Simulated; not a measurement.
# Nudged elastic band run: BH7OSi

Input file:

```yaml
crystal:
  periodic: [false, false, false]
  atoms:
    - { symbol: B, position_ang: [-0.200669, -0.091941, 0.19521] }
    - { symbol: H, position_ang: [-0.228326, 0.62395, 1.164173] }
    - { symbol: H, position_ang: [0.715898, 0.083696, -0.575842] }
    - { symbol: H, position_ang: [-1.279415, -0.258186, -0.345343] }
    - { symbol: O, position_ang: [0.071134, -1.626039, 0.804505] }
    - { symbol: Si, position_ang: [-0.718346, -2.811437, -0.15624] }
    - { symbol: H, position_ang: [-0.126562, -4.102001, 0.291073] }
    - { symbol: H, position_ang: [-2.153395, -2.738915, 0.177069] }
    - { symbol: H, position_ang: [-0.439349, -2.59423, -1.592903] }
    - { symbol: H, position_ang: [1.004329, -1.766297, 1.015197] }
basis:
  gaussian: { orbitals: "6-31G*" }
hamiltonian:
  xc: pbe0
neb:
  order_check: false
  images: 5
  f_tol: 0.03
  max_iterations: 60
  final_atoms:
    - { symbol: B, position_ang: [0.33839447, -0.58129643, -0.81894976] }
    - { symbol: H, position_ang: [-0.41707906, 0.39443127, 2.81830543] }
    - { symbol: H, position_ang: [1.24248615, 0.16799313, -0.57134753] }
    - { symbol: H, position_ang: [-0.49663988, -0.32378664, -1.65011368] }
    - { symbol: O, position_ang: [0.27941331, -1.74429965, -0.13358773] }
    - { symbol: Si, position_ang: [-0.82392043, -3.00100212, -0.24201708] }
    - { symbol: H, position_ang: [-0.0923927, -4.22716943, -0.64911315] }
    - { symbol: H, position_ang: [-1.42902471, -3.20034423, 1.098749] }
    - { symbol: H, position_ang: [-1.87865776, -2.67689719, -1.24050602] }
    - { symbol: H, position_ang: [-0.0772804, -0.08902871, 2.36547953] }
  initial_path:
    images:
      - { positions_ang: [[-0.200669, -0.091941, 0.19521], [-0.228326, 0.62395, 1.164173], [0.715898, 0.083696, -0.575842], [-1.279415, -0.258186, -0.345343], [0.071134, -1.626039, 0.804505], [-0.718346, -2.811437, -0.15624], [-0.126562, -4.102001, 0.291073], [-2.153395, -2.738915, 0.177069], [-0.439349, -2.59423, -1.592903], [1.004329, -1.766297, 1.015197]] }
      - { positions_ang: [[-0.11979552, -0.06597622, 0.11284834], [-0.1550565, 0.43299282, 1.27142181], [0.84095225, 0.03443161, -0.58762066], [-1.17566305, -0.17689736, -0.45718455], [0.06552326, -1.62144188, 0.72173234], [-0.7201951, -2.84763234, -0.15597022], [-0.03363097, -4.09712465, 0.15444875], [-2.08677175, -2.89666065, 0.30987015], [-0.6421045, -2.59574574, -1.57607244], [0.67204089, -1.44734558, 1.18342548]] }
      - { positions_ang: [[-0.03892204, -0.04001144, 0.03048668], [-0.08178701, 0.24203563, 1.37867061], [0.9660065, -0.01483278, -0.59939931], [-1.0719111, -0.09560873, -0.5690261], [0.05991252, -1.61684477, 0.63895968], [-0.72204421, -2.88382767, -0.15570044], [0.05930005, -4.09224829, 0.0178245], [-2.02014849, -3.05440629, 0.4426713], [-0.84486001, -2.59726149, -1.55924188], [0.33975277, -1.12839417, 1.35165396]] }
      - { positions_ang: [[0.04195144, -0.01404666, -0.05187497], [-0.00851751, 0.05107845, 1.48591942], [1.09106076, -0.06409717, -0.61117797], [-0.96815914, -0.01432009, -0.68086765], [0.05430178, -1.61224765, 0.55618702], [-0.72389331, -2.92002301, -0.15543066], [0.15223108, -4.08737194, -0.11879975], [-1.95352524, -3.21215194, 0.57547245], [-1.04761551, -2.59877723, -1.54241132], [0.00746466, -0.80944275, 1.51988244]] }
      - { positions_ang: [[0.14076578, -0.20312991, -0.30756657], [-0.14470469, 0.16552939, 1.93004809], [1.14153589, 0.01326626, -0.59790116], [-0.81098605, -0.11747561, -1.00394966], [0.12933896, -1.65626498, 0.3262621], [-0.75723569, -2.94701605, -0.1842928], [0.07068982, -4.13397111, -0.29557089], [-1.77869173, -3.20821604, 0.74989796], [-1.32462959, -2.62481722, -1.44177622], [-0.02078369, -0.56930474, 1.80174814]] }
      - { positions_ang: [[0.23958013, -0.39221317, -0.56325817], [-0.28089188, 0.27998033, 2.37417676], [1.19201102, 0.09062969, -0.58462434], [-0.65381297, -0.22063113, -1.32703167], [0.20437613, -1.70028231, 0.09633719], [-0.79057806, -2.97400909, -0.21315494], [-0.01085144, -4.18057027, -0.47234202], [-1.60385822, -3.20428013, 0.92432348], [-1.60164367, -2.6508572, -1.34114112], [-0.04903205, -0.32916672, 2.08361383]] }
      - { positions_ang: [[0.33839447, -0.58129643, -0.81894976], [-0.41707906, 0.39443127, 2.81830543], [1.24248615, 0.16799313, -0.57134753], [-0.49663988, -0.32378664, -1.65011368], [0.27941331, -1.74429965, -0.13358773], [-0.82392043, -3.00100212, -0.24201708], [-0.0923927, -4.22716943, -0.64911315], [-1.42902471, -3.20034423, 1.098749], [-1.87865776, -2.67689719, -1.24050602], [-0.0772804, -0.08902871, 2.36547953]] }
```

Run as:

```bash
$ dft run input.yaml --threads 1 --pin off --max-ram 2048MiB --backend cpu --events-out ev --progress --plain --runs-dir out
```

Output, in part (warnings, iteration lines, the closing report on the highest movable image, with atoms numbered from 0):

```
NEB end point (image 0): max|allowed force component| = 1.596e-2 eV/Å (the criterion of neb.relax_end_points is 1.000e-2)
NEB end point (image 6): max|allowed force component| = 1.951e-2 eV/Å (the criterion of neb.relax_end_points is 1.000e-2)
NEB iter   1: max|band force component| = 1.458e1 eV/Å  barrier→ = 2.5648 eV  barrier← = 3.2644 eV  Δτ_max = 0.2000 Å  (156 SCF iters)
NEB iter   2: max|band force component| = 4.215e0 eV/Å  barrier→ = 1.4748 eV  barrier← = 2.1744 eV  Δτ_max = 0.2000 Å  (134 SCF iters)
NEB iter   3: max|band force component| = 1.666e0 eV/Å  barrier→ = 0.9999 eV  barrier← = 1.6996 eV  Δτ_max = 0.1276 Å  (130 SCF iters)
NEB iter   4: max|band force component| = 1.796e0 eV/Å  barrier→ = 0.8366 eV  barrier← = 1.5363 eV  Δτ_max = 0.0646 Å  (129 SCF iters)
NEB iter   5: max|band force component| = 1.133e0 eV/Å  barrier→ = 0.6721 eV  barrier← = 1.3718 eV  Δτ_max = 0.0649 Å  (117 SCF iters)
NEB iter   6: max|band force component| = 5.027e-1 eV/Å  barrier→ = 0.5781 eV  barrier← = 1.2777 eV  Δτ_max = 0.1287 Å  (117 SCF iters)
NEB iter   7: max|band force component| = 8.318e-1 eV/Å  barrier→ = 0.8085 eV  barrier← = 1.5082 eV  Δτ_max = 0.0639 Å  (122 SCF iters)
NEB iter   8: max|band force component| = 1.565e0 eV/Å  barrier→ = 0.8323 eV  barrier← = 1.5320 eV  CI = image 3  Δτ_max = 0.1284 Å  (118 SCF iters)
NEB iter   9: max|band force component| = 9.847e-1 eV/Å  barrier→ = 0.9462 eV  barrier← = 1.6459 eV  CI = image 3  Δτ_max = 0.2000 Å  (120 SCF iters)
NEB iter  10: max|band force component| = 4.907e-1 eV/Å  barrier→ = 1.0047 eV  barrier← = 1.7043 eV  CI = image 3  Δτ_max = 0.1811 Å  (122 SCF iters)
NEB iter  11: max|band force component| = 2.238e-1 eV/Å  barrier→ = 0.9846 eV  barrier← = 1.6843 eV  CI = image 3  Δτ_max = 0.1057 Å  (119 SCF iters)
NEB iter  12: max|band force component| = 2.148e-1 eV/Å  barrier→ = 0.9744 eV  barrier← = 1.6741 eV  CI = image 3  Δτ_max = 0.2000 Å  (118 SCF iters)
NEB iter  13: max|band force component| = 1.975e-1 eV/Å  barrier→ = 0.9655 eV  barrier← = 1.6652 eV  CI = image 3  Δτ_max = 0.1997 Å  (120 SCF iters)
NEB iter  14: max|band force component| = 2.994e-1 eV/Å  barrier→ = 0.9551 eV  barrier← = 1.6548 eV  CI = image 3  Δτ_max = 0.0991 Å  (121 SCF iters)
NEB iter  15: max|band force component| = 1.917e-1 eV/Å  barrier→ = 0.9478 eV  barrier← = 1.6475 eV  CI = image 3  Δτ_max = 0.0997 Å  (117 SCF iters)
NEB iter  16: max|band force component| = 7.417e-1 eV/Å  barrier→ = 0.9446 eV  barrier← = 1.6442 eV  CI = image 3  Δτ_max = 0.0504 Å  (123 SCF iters)
NEB iter  17: max|band force component| = 1.498e-1 eV/Å  barrier→ = 0.9428 eV  barrier← = 1.6424 eV  CI = image 3  Δτ_max = 0.0998 Å  (120 SCF iters)
NEB iter  18: max|band force component| = 2.328e-1 eV/Å  barrier→ = 0.9417 eV  barrier← = 1.6414 eV  CI = image 3  Δτ_max = 0.0500 Å  (124 SCF iters)
NEB iter  19: max|band force component| = 1.080e-1 eV/Å  barrier→ = 0.9413 eV  barrier← = 1.6410 eV  CI = image 3  Δτ_max = 0.0502 Å  (119 SCF iters)
NEB iter  20: max|band force component| = 8.927e-2 eV/Å  barrier→ = 0.9411 eV  barrier← = 1.6408 eV  CI = image 3  Δτ_max = 0.0498 Å  (116 SCF iters)
NEB iter  21: max|band force component| = 1.239e-1 eV/Å  barrier→ = 0.9410 eV  barrier← = 1.6407 eV  CI = image 3  Δτ_max = 0.0249 Å  (111 SCF iters)
NEB iter  22: max|band force component| = 1.056e-1 eV/Å  barrier→ = 0.9410 eV  barrier← = 1.6406 eV  CI = image 3  Δτ_max = 0.0249 Å  (109 SCF iters)
NEB iter  23: max|band force component| = 5.817e-2 eV/Å  barrier→ = 0.9410 eV  barrier← = 1.6406 eV  CI = image 3  Δτ_max = 0.0251 Å  (110 SCF iters)
NEB iter  24: max|band force component| = 2.475e-2 eV/Å  barrier→ = 0.9410 eV  barrier← = 1.6406 eV  CI = image 3  Δτ_max = 0.0000 Å  (220 SCF iters)
Total energy: -10706.63534484 eV, -393.4615917048 hartree
Atom 0 at     0.000329    -0.216367     0.050172 Å, force    -0.001027    -0.003318     0.004666 eV/Å
Atom 1 at    -0.089192     0.053043     1.341623 Å, force     0.000094    -0.000432    -0.002309 eV/Å
Atom 2 at     0.911378     0.427877    -0.377516 Å, force     0.000804     0.001040    -0.000707 eV/Å
Atom 3 at    -1.110391    -0.089777    -0.389416 Å, force    -0.001234     0.000327    -0.000501 eV/Å
Atom 4 at     0.405424    -1.736354     0.290606 Å, force     0.004637     0.003021     0.001374 eV/Å
Atom 5 at    -0.678733    -2.931068    -0.189742 Å, force    -0.003925    -0.001466    -0.001191 eV/Å
Atom 6 at    -0.053207    -4.240895     0.120916 Å, force    -0.000109    -0.000105     0.000069 eV/Å
Atom 7 at    -1.960637    -2.796965     0.556014 Å, force     0.000172     0.000166    -0.000336 eV/Å
Atom 8 at    -0.926055    -2.798090    -1.647913 Å, force     0.000491    -0.000014     0.000237 eV/Å
Atom 9 at     0.146383    -0.952802     1.222154 Å, force     0.000096     0.000781    -0.001302 eV/Å
Dipole moment:    -0.160424    -0.243411     0.188783 e Å
```

It converged. Neighbouring images differ by up to 1.5 eV, so the band resolves the path poorly. A vibrational analysis at the climbing image gives one clearly imaginary mode, 1400i cm⁻¹: a first-order saddle point. The orbitals stay closed-shell, which can raise the energy where a bond breaks towards radicals; this wasn't checked here.

Final band (atoms are numbered from 1 in the order of the input):

```csv
image,path coordinate (Å),energy (kcal/mol),B1–H2 (Å),O5–H10 (Å),H2–H10 (Å)
0,0.00,0.0,1.21,0.97,2.69
1,0.89,0.8,1.21,0.96,2.70
2,1.79,1.5,1.21,0.97,2.07
3,2.68,21.7,1.32,1.24,1.04
4,3.94,-12.7,2.35,2.42,0.74
5,5.20,-15.5,3.24,3.04,0.74
6,6.46,-16.1,3.84,3.02,0.74
```

The run took 3.6 min on 1 thread of Intel(R) Xeon(R) Platinum 8488C (Sapphire Rapids) (shared host), peak memory 0.14 GiB.
